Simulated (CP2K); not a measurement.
# PBE0/TZV2P-MOLOPT-PBE0-GTH (core potential) run of NO2F (nitryl fluoride)

What is the energy change on altering one bond length of NO2F (nitryl fluoride) at PBE0/TZV2P-MOLOPT-PBE0-GTH (core potential)? 

The calculation is run with CP2K 2026.2.

2 further runs of the same task are left out: 1 that didn't finish, 1 set aside as unsound or not needed.

### Step 1. The system as given

The species is NO2F (4 atoms), meant as a singlet with charge 0. SMILES: `O=[N+]([O-])F`. The coordinates come from a PBE0-D4/def2-TZVP relaxation.

Bond lengths: O1–N2 1.170 Å, N2–O3 1.170 Å, N2–F4 1.442 Å. Angles: O1–N2–O3 135.6°, O1–N2–F4 112.2°, O3–N2–F4 112.2°.

### Step 2. The energy at PBE0/TZV2P-MOLOPT-PBE0-GTH (core potential)

run.inp

```
&GLOBAL
 PROJECT_NAME run
 RUN_TYPE ENERGY
 PRINT_LEVEL MEDIUM
&END GLOBAL

&FORCE_EVAL
 METHOD QS
 &DFT
  BASIS_SET_FILE_NAME BASIS_MOLOPT_UZH
  BASIS_SET_FILE_NAME BASIS_ADMM_UZH
  POTENTIAL_FILE_NAME POTENTIAL_UZH
  &QS
   METHOD GPW
   EPS_DEFAULT 1.0E-10
  &END QS
  &MGRID
   CUTOFF 400
   REL_CUTOFF 50
   NGRIDS 4
  &END MGRID
  &POISSON
   PERIODIC NONE
   POISSON_SOLVER MULTIPOLE
  &END POISSON
  &SCF
   SCF_GUESS ATOMIC
   EPS_SCF 1.0E-06
   MAX_SCF 100
   ADDED_MOS 5
   &DIAGONALIZATION
    ALGORITHM STANDARD
   &END DIAGONALIZATION
   &MIXING
    METHOD DIRECT_P_MIXING
    ALPHA 0.4
   &END MIXING
  &END SCF
  &XC
   &XC_FUNCTIONAL
    &PBE
     SCALE_X 0.75
     SCALE_C 1.0
    &END PBE
   &END XC_FUNCTIONAL
   &HF
    FRACTION 0.25
    &SCREENING
     EPS_SCHWARZ 1.0E-09
    &END SCREENING
    &MEMORY
     MAX_MEMORY 1050
    &END MEMORY
   &END HF
  &END XC
  &AUXILIARY_DENSITY_MATRIX_METHOD
   ADMM_TYPE ADMMS
   EXCH_CORRECTION_FUNC PBEX
  &END AUXILIARY_DENSITY_MATRIX_METHOD
  &PRINT
   &MOMENTS
    PERIODIC F
    REFERENCE COM
    MAX_MOMENT 1
   &END MOMENTS
   &MO ON
    ENERGIES T
    OCCUPATION_NUMBERS T
    NDIGITS 6
    &EACH
     QS_SCF 0
    &END EACH
    ADD_LAST NUMERIC
   &END MO
   &HIRSHFELD OFF
   &END HIRSHFELD
  &END PRINT
 &END DFT
 &SUBSYS
  &CELL
   ABC 8.2 8.7 9
   PERIODIC NONE
  &END CELL
  &COORD
   O      0.188290     0.469930     1.120250
   N      0.079720    -0.071800     0.089140
   O      0.476580    -1.068680    -0.376880
   F     -0.744590     0.670550    -0.832510
  &END COORD
  &TOPOLOGY
   &CENTER_COORDINATES
   &END CENTER_COORDINATES
  &END TOPOLOGY
  &KIND O
   BASIS_SET ORB TZV2P-MOLOPT-PBE0-GTH-q6
   BASIS_SET AUX_FIT admm-tzp-q6
   POTENTIAL GTH-PBE0-q6
  &END KIND
  &KIND N
   BASIS_SET ORB TZV2P-MOLOPT-PBE0-GTH-q5
   BASIS_SET AUX_FIT admm-tzp-q5
   POTENTIAL GTH-PBE0-q5
  &END KIND
  &KIND F
   BASIS_SET ORB TZV2P-MOLOPT-PBE0-GTH-q7
   BASIS_SET AUX_FIT admm-tzp-q7
   POTENTIAL GTH-PBE0-q7
  &END KIND
 &END SUBSYS
&END FORCE_EVAL
```

The run is started by

```bash
$ OMP_NUM_THREADS=1 cp2k.psmp -i run.inp > run.out 2>&1
```

The program printed:

```text
CP2K| version string:                                       CP2K version 2026.2
[...]
 GLOBAL| Method name                                                        CP2K
[...]
 GLOBAL| Run type                                                         ENERGY
[...]
 DFT| Spin restricted Kohn-Sham (RKS) calculation                            RKS
 DFT| Multiplicity                                                             1
[...]
 DFT| Charge                                                                   0
[...]
 FUNCTIONAL| PBE:
 QS| Method:                                                                 GPW
[...]
 QS| Density cutoff [a.u.]:                                                200.0
[...]
 QS| Relative density cutoff [a.u.]:                                        25.0
[...]
                             - Atoms:                                          4
[...]
                             - Spherical basis functions:                    116
[...]
 Number of electrons:                                                         24
[...]
     1 P_Mix/Diag. 0.40E+00    2.1     2.09716860       -62.6344876687 -6.26E+01
[...]
    17 DIIS/Diag.  0.71E-06    1.2     0.00000045       -65.9891681873 -4.83E-12
  *** SCF run converged in    17 steps ***
[...]
  Overlap energy of the core charge distribution:               0.00000011431842
  Self energy of the core charge distribution:               -172.74927224703833
  Core Hamiltonian energy:                                     48.74300389196024
  Hartree energy:                                              71.98234676751021
  Exchange-correlation energy:                                -10.73669667221008
  Hartree-Fock Exchange energy:                                -3.22855004182486
  Total energy:                                               -65.98916818728439
[...]
                     Mulliken Population Analysis
 #  Atom  Element  Kind  Atomic population                           Net charge
       1     O        1          6.123687                             -0.123687
       2     N        2          4.518619                              0.481381
       3     O        1          6.123443                             -0.123443
       4     F        3          7.234251                             -0.234251
 # Total charge                             24.000000                 -0.000000
[...]
  Dipole moment [Debye]
    X=  0.1878614E+00 Y= -0.1683370E+00 Z=  0.2080811E+00  Total=      0.3269969
 ENERGY| Total FORCE_EVAL ( QS ) energy [hartree]            -65.989168187284392
[...]
```

Run time: 23 s. Hardware: 1 thread of Arm Neoverse V2, shared host; peak memory 0.69 GiB.

### Step 3. The distorted shape, same level

job.inp

```
&FORCE_EVAL
 METHOD Quickstep
 &DFT
  BASIS_SET_FILE_NAME BASIS_MOLOPT_UZH
  BASIS_SET_FILE_NAME BASIS_ADMM_UZH
  POTENTIAL_FILE_NAME POTENTIAL_UZH
  &QS
   METHOD GPW
   EPS_DEFAULT 1.0E-10
  &END QS
  &MGRID
   CUTOFF 400
   REL_CUTOFF 50
   NGRIDS 4
  &END MGRID
  &POISSON
   PERIODIC NONE
   POISSON_SOLVER MULTIPOLE
  &END POISSON
  &SCF
   SCF_GUESS ATOMIC
   EPS_SCF 1.0E-06
   MAX_SCF 80
   ADDED_MOS 3
   &DIAGONALIZATION
    ALGORITHM STANDARD
   &END DIAGONALIZATION
   &MIXING
    METHOD DIRECT_P_MIXING
    ALPHA 0.4
   &END MIXING
  &END SCF
  &XC
   &XC_FUNCTIONAL
    &PBE
     SCALE_X 0.75
     SCALE_C 1.0
    &END PBE
   &END XC_FUNCTIONAL
   &HF
    FRACTION 0.25
    &SCREENING
     EPS_SCHWARZ 1.0E-09
    &END SCREENING
    &MEMORY
     MAX_MEMORY 1050
    &END MEMORY
   &END HF
  &END XC
  &AUXILIARY_DENSITY_MATRIX_METHOD
   ADMM_TYPE ADMMS
   EXCH_CORRECTION_FUNC PBEX
  &END AUXILIARY_DENSITY_MATRIX_METHOD
  &PRINT
   &MOMENTS
    PERIODIC F
    REFERENCE COM
    MAX_MOMENT 1
   &END MOMENTS
   &MO ON
    ENERGIES T
    OCCUPATION_NUMBERS T
    NDIGITS 6
    &EACH
     QS_SCF 0
    &END EACH
    ADD_LAST NUMERIC
   &END MO
   &HIRSHFELD OFF
   &END HIRSHFELD
  &END PRINT
 &END DFT
 &SUBSYS
  &CELL
   ABC 8.3 8.9 9.1
   PERIODIC NONE
  &END CELL
  &COORD
   O      0.311961     0.358556     1.258525
   N      0.203391    -0.183174     0.227415
   O      0.600251    -1.180054    -0.238605
   F     -0.744590     0.670550    -0.832510
  &END COORD
  &TOPOLOGY
   &CENTER_COORDINATES
   &END CENTER_COORDINATES
  &END TOPOLOGY
  &KIND O
   BASIS_SET ORB TZV2P-MOLOPT-PBE0-GTH-q6
   BASIS_SET AUX_FIT admm-tzp-q6
   POTENTIAL GTH-PBE0-q6
  &END KIND
  &KIND N
   BASIS_SET ORB TZV2P-MOLOPT-PBE0-GTH-q5
   BASIS_SET AUX_FIT admm-tzp-q5
   POTENTIAL GTH-PBE0-q5
  &END KIND
  &KIND F
   BASIS_SET ORB TZV2P-MOLOPT-PBE0-GTH-q7
   BASIS_SET AUX_FIT admm-tzp-q7
   POTENTIAL GTH-PBE0-q7
  &END KIND
 &END SUBSYS
&END FORCE_EVAL
&GLOBAL
 PROJECT_NAME job
 RUN_TYPE ENERGY
 PRINT_LEVEL MEDIUM
&END GLOBAL
```

The run is started by

```bash
$ OMP_NUM_THREADS=1 cp2k.psmp job.inp > job.out
```

The program printed:

```text
CP2K| version string:                                       CP2K version 2026.2
[...]
 GLOBAL| Method name                                                        CP2K
[...]
 GLOBAL| Run type                                                         ENERGY
[...]
 DFT| Spin restricted Kohn-Sham (RKS) calculation                            RKS
 DFT| Multiplicity                                                             1
[...]
 DFT| Charge                                                                   0
[...]
 FUNCTIONAL| PBE:
 QS| Method:                                                                 GPW
[...]
 QS| Density cutoff [a.u.]:                                                200.0
[...]
 QS| Relative density cutoff [a.u.]:                                        25.0
[...]
                             - Atoms:                                          4
[...]
                             - Spherical basis functions:                    116
[...]
 Number of electrons:                                                         24
[...]
     1 P_Mix/Diag. 0.40E+00    2.1     1.22692048       -63.0752358794 -6.31E+01
[...]
    18 DIIS/Diag.  0.13E-05    1.3     0.00000086       -65.9785911050 -9.24E-13
  *** SCF run converged in    18 steps ***
[...]
  Overlap energy of the core charge distribution:               0.00000011431826
  Self energy of the core charge distribution:               -172.74927224703833
  Core Hamiltonian energy:                                     48.45180002021296
  Hartree energy:                                              72.19218975666206
  Exchange-correlation energy:                                -10.67319764442432
  Hartree-Fock Exchange energy:                                -3.20011110471747
  Total energy:                                               -65.97859110498685
[...]
                     Mulliken Population Analysis
 #  Atom  Element  Kind  Atomic population                           Net charge
       1     O        1          6.051770                             -0.051770
       2     N        2          4.569662                              0.430338
       3     O        1          6.051703                             -0.051703
       4     F        3          7.326866                             -0.326866
 # Total charge                             24.000000                 -0.000000
[...]
  Dipole moment [Debye]
    X=  0.9358471E+00 Y= -0.8393431E+00 Z=  0.1042795E+01  Total=      1.6333181
 ENERGY| Total FORCE_EVAL ( QS ) energy [hartree]            -65.978591104986847
[...]
```

Wall time 25 s (1 thread of Arm Neoverse V2, shared host); peak memory 0.69 GiB.

### Step 4. What came out

Level: PBE0/TZV2P-MOLOPT-PBE0-GTH (core potential).

| quantity | value |
| --- | --- |
| first shape: total energy | -65.98917 Eh |
| first shape: dipole moment | 0.33 D |
| first shape: HOMO energy | -10.38 eV |
| first shape: LUMO energy | -2.62 eV |
| first shape: HOMO–LUMO gap | 7.76 eV |
| distorted shape: total energy | -65.97859 Eh |
| distorted shape: dipole moment | 1.63 D |
| distorted shape: HOMO energy | -10.74 eV |
| distorted shape: LUMO energy | -3.29 eV |
| distorted shape: HOMO–LUMO gap | 7.45 eV |
| energy change with the N2–F4 bond stretched from 1.442 to 1.659 Å | 0.288 eV |

With the N2–F4 bond stretched from 1.442 to 1.659 Å the energy rises by 0.29 eV (6.6 kcal/mol).
